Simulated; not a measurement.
The multiplicity was assumed; other spin states weren't computed.

FeH18N6 (charge +2) (charge 2, multiplicity 5)

Level of theory: PBE0-D3(BJ)/def2-TZVP // PBE-D3(BJ)/def2-SVP.

| Quantity | Value |
|---|---|
| highest occupied spin orbital | -13.39 eV |
| charge on the central atom (Mulliken) | 0.82 e |
| total energy | -1602.2427 Ha |
| cost | about 11 core-minutes (a rough figure) |

```xyz
25

Fe    -0.0052    -0.0001     0.0054
N      2.2622    -0.0467    -0.0025
H      2.7274     0.8750     0.0341
H      2.6547    -0.5593     0.8038
H      2.6923    -0.5104    -0.8197
N      0.0437     2.2667    -0.0093
H      0.4555     2.7131     0.8267
H      0.5949     2.6568    -0.7913
H     -0.8750     2.7286    -0.1106
N     -0.0596     0.0415     2.2650
H      0.8657     0.2105     2.6919
H     -0.6541     0.7892     2.6593
H     -0.3972    -0.8165     2.7315
N     -2.2649    -0.0382     0.0619
H     -2.7300     0.8210     0.3981
H     -2.6926    -0.2085    -0.8628
H     -2.6596    -0.7842     0.6582
N      0.0064    -2.2670    -0.0403
H      0.1102    -2.7273     0.8788
H     -0.8315    -2.7130    -0.4486
H      0.7861    -2.6589    -0.5934
N     -0.0005     0.0436    -2.2621
H      0.8181     0.5033    -2.6938
H     -0.0418    -0.8784    -2.7263
H     -0.8052     0.5593    -2.6540
```
Charge +2, spin multiplicity 5.
